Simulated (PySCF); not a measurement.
One ligand changed at a time: Pt(CO)3L. All species are isolated molecules in the gas phase. One relaxed conformer stands for each flexible species; it need not be the lowest. Multiplicities are imposed; where one is given, others were not computed. Strings in code marks are SMILES.

Calculation: B3LYP-D3(BJ)/def2-TZVP // TPSS-D3(BJ)/def2-SVP in PySCF. All candidates: neutral, multiplicity 1. B3LYP has the VWN-RPA correlation part, as in Gaussian. 

```json
{
 "dipole_moment": "0.45 D",
 "HOMO": "-5.92 eV",
 "HOMO–LUMO gap": "6.71 eV"
}
```

### Question
Which member has these values?
(A) [Pt(CO)3]
(B) `O`
(C) `c1ccncc1`
(D) `CN(C)C`

### Answer
D, `CN(C)C`. The others give `c1ccncc1`: 2.24 D, -7.20 eV, 6.09 eV; `O`: 2.11 D, -8.60 eV, 8.91 eV; [Pt(CO)3]: 0.01 D, -7.62 eV, 4.46 eV
